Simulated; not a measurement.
C4H6F2 can be A, `C/C(=C/F)CF`, or B, `F[C@@H]1CC[C@H]1F`.

Computed with an electronic-structure code on PBE0-D4/def2-TZVP structures; ΔE is electronic, products minus reactants. CCSD(T)/CBS adds triple-zeta CCSD(T) − MP2 to the extrapolated MP2 energy (def2 sets, frozen cores). DFT in def2-TZVPP. B3LYP here is the variant with VWN-RPA as its local correlation; programs differ in this. Each species was taken in one conformer, which may not be the lowest.

A:

Z-matrix (Å, degrees):
```
C
C 1 1.493
H 1 1.092 2 110.5
H 1 1.091 2 111.6 3 -120.7
H 1 1.095 2 110.8 3 118.6
C 2 1.324 1 120.8 3 121.4
C 2 1.491 1 117.6 3 -59.1
F 6 1.340 2 122.9 1 -179.8
H 6 1.084 2 125.0 1 0.8
F 7 1.389 2 110.0 1 55.5
H 7 1.096 2 110.6 1 -62.3
H 7 1.090 2 111.8 1 175.6
```

B:

```xyz
12

F    -0.292   -1.302   -1.819
C    -0.536   -0.477   -0.753
C     0.236    0.841   -0.673
C     0.283    0.633    0.857
C     0.066   -0.857    0.586
F    -0.717   -1.563    1.461
H    -1.617   -0.332   -0.666
H     1.223    0.731   -1.126
H    -0.246    1.736   -1.061
H     1.183    0.925    1.394
H    -0.592    1.060    1.350
H     1.009   -1.396    0.450
```

Which isomer does CCSD(T)/CBS put lower? Give the gap. (Estimate.)

The calculation gave: B, by 0.6 kcal/mol.

Give E(B) − E(A) in kcal/mol with CCSD/def2-TZVPP, PBE0-D4, CCSD(T)/def2-TZVPP, B2PLYP, HF/def2-TZVPP, CCSD(T)/def2-SVP, B3LYP-D4. (Best estimate.)

Computed: CCSD/def2-TZVPP -1.2, PBE0-D4 -3.0, CCSD(T)/def2-TZVPP -0.7, B2PLYP 1.5, HF/def2-TZVPP 1.2, CCSD(T)/def2-SVP -0.2, B3LYP-D4 2.9. The order is the other way round with B2PLYP, HF/def2-TZVPP, B3LYP-D4.

Does the order hold for the free energy at 298.15 K (harmonic terms from PBE0-D4)? (Estimate.)

The calculation gave: No: G(B) − G(A) = +2.1 kcal/mol, for one conformer each.

Largest T1 diagnostic: 0.011.

From PBE to PBE0 (25 % exact exchange), in def2-TZVPP and without D4, E(B) − E(A) moves by −2.6 kcal/mol. In def2-TZVPP, CCSD(T) changes the Hartree–Fock value by −1.9 kcal/mol (the triples alone add +0.5 kcal/mol) and MP2 changes it by −3.2 kcal/mol.

Wall-clock times of runs on species here (12 atoms): PBE0-D4/def2-TZVPP single point (2 runs), 1.1 to 2.6 s each; B3LYP-D4/def2-TZVPP single point (2 runs), 1.7 to 4.1 s each; CCSD(T)/def2-SVP single point (2 runs), 2.9 to 8 s each; PBE0-D4/def2-TZVP relaxation (2 runs), 7.5 to 28 s each; PBE0-D4/def2-TZVP vibrational analysis (2 runs), 68 s to 2.6 min each; CCSD(T)/def2-TZVPP single point (2 runs), 78 s to 3.7 min each. They ran on 4 threads of AMD EPYC 7B13 or AMD EPYC 9R45. The hosts were shared, so the times are rough. The program was a development build.
